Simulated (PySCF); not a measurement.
Match the calculated data to a structure.

All candidates are C5H7N.

* 13C NMR: chemical shifts (computed TMS as zero) by class: 168.9 (1 C), 145.9 (1 C), 145.2 (1 C), 130.7 (1 C), 118.1 (1 C) ppm [GIAO PBE0/pcSseg-1]
* Rotational structure: rotational constants A, B, C: 6.312, 2.731, 1.909 GHz [PBE0-D3(BJ)/def2-SVP]
* Triplet: lowest triplet excitation (Tamm–Dancoff): 2.89 eV [TDA wB97X-D/def2-SVPD]
* UV, strongest line: among the 10 lowest singlet transitions: S3 at 6.13 eV (202 nm, f = 0.349) [TDDFT wB97X-D/def2-SVPD]
* UV, first state: lowest singlet excitation: 4.64 eV (267 nm, f = 0.002) [TDDFT wB97X-D/def2-SVPD]
* Dipole: 1.61 D [wB97X-D/def2-SVPD]
* 1H NMR: chemical shifts (computed TMS as zero) by class: 10.45 (1 H), 8.61 (1 H), 7.04 (1 H), 6.66 (1 H), 5.71 (1 H), 5.48 (1 H), 5.41 (1 H) ppm [GIAO PBE0/pcSseg-1]
* Polarisability: 72.6 au [wB97X-D/def2-SVPD]

Electronic properties: PySCF, gas phase, density fitting. Levels stand in brackets. One conformer (not necessarily the lowest) at the PBE0-D3(BJ)/def2-SVP geometry, without solvent, vibrations or thermal averaging. NMR values are class means; diastereotopic atoms form classes of their own.

Task: Which candidate is it?
A. `C=N[C@]12C[C@H]1C2`
B. `[H]/N=C/C(=C)C=C`
C. `N#CCC1CC1`
D. `C/C=C/CC#N`

Result: B. It is `[H]/N=C/C(=C)C=C`. Numbering: `[H]/[N:6]=[CH:5]/[C:3]([CH:2]=[CH2:1])=[CH2:4]`. Its formula, C5H7N, gives 3 degrees of unsaturation: 0 rings and 3 π bonds in the structure found. 5 carbons fall into 5 classes; from least to most shielded: imine carbon [C5] (168.9 ppm), alkene CH carbon [C2] (145.9 ppm), fully substituted alkene carbon [C3] (145.2 ppm), terminal =CH2 carbon [C4] (130.7 ppm), terminal =CH2 carbon [C1] (118.1 ppm). Hydrogen classes from least to most shielded: 1 H on an imine nitrogen, N6 (10.45 ppm), 1 H on an imine carbon, C5 (8.61 ppm), 1 H on a terminal =CH2 carbon, C4 (7.04 ppm), 1 H on an alkene CH carbon, C2 (6.66 ppm), 1 H on a terminal =CH2 carbon, C1 (5.71 ppm), 1 H on a terminal =CH2 carbon, C4 (5.48 ppm), 1 H on a terminal =CH2 carbon, C1 (5.41 ppm). By its constants the optimised geometry is an asymmetric top.

The others, at the same levels:
- `C=N[C@]12C[C@H]1C2` fails: it has 4 carbon classes against 5; its computed 13C shifts are 153.8 (1 C), 39.3 (1 C), 35.0 (2 C), 14.4 (1 C) ppm, 1H shifts are 7.53 (1 H), 7.12 (1 H), 2.11 (2 H), 1.50 (1 H), 1.17 (2 H) ppm and rotational constant A is 8.208 GHz (against 6.312 GHz).
- `C/C=C/CC#N` fails: its computed 13C shifts are 141.1 (1 C), 128.3 (1 C), 121.9 (1 C), 23.4 (1 C), 21.1 (1 C) ppm, 1H shifts are 5.79 (1 H), 5.53 (1 H), 2.75 (2 H), 1.85 (3 H) ppm and rotational constant A is 12.844 GHz (against 6.312 GHz).
- `N#CCC1CC1` fails: it has 4 carbon classes against 5; its computed 13C shifts are 123.7 (1 C), 23.7 (1 C), 9.5 (1 C), 6.8 (2 C) ppm, 1H shifts are 1.80 (2 H), 0.83 (1 H), 0.66 (2 H), 0.17 (2 H) ppm and rotational constant A is 10.975 GHz (against 6.312 GHz).

Each candidate is one conformer, not necessarily the lowest. The conformers computed, where there is a choice (atom-mapped SMILES and torsion angles):
- `[H]/[N:6]=[CH:5]/[C:3]([CH:2]=[CH2:1])=[CH2:4]`: C1–C2–C3–C4 176°, C2–C3–C5–N6 172°
- `[CH2:1]=[N:2][C@:3]12[CH2:4][C@H:5]1[CH2:6]2`: C1–N2–C3–C4 -169°
- `[CH3:1]/[CH:2]=[CH:3]/[CH2:4][C:5]#[N:6]`: C2–C3–C4–C5 -121°
- `[N:1]#[C:2][CH2:3][CH:4]1[CH2:5][CH2:6]1`: C2–C3–C4–C5 154°

Wall times with 13 atoms in the input: PBE0/pcSseg-1 NMR shielding (4 runs), 8.4 to 28 s each; PBE0-D3(BJ)/def2-SVP geometry optimisation (4 runs), 33 s to 2.8 min each; TDDFT wB97X-D/def2-SVPD, 1.7 min. They ran on one thread of Arm Neoverse N1 or Intel Xeon 6975P-C (where recorded). Each time covers all that its run computed. Some hosts were shared, so the times are rough.
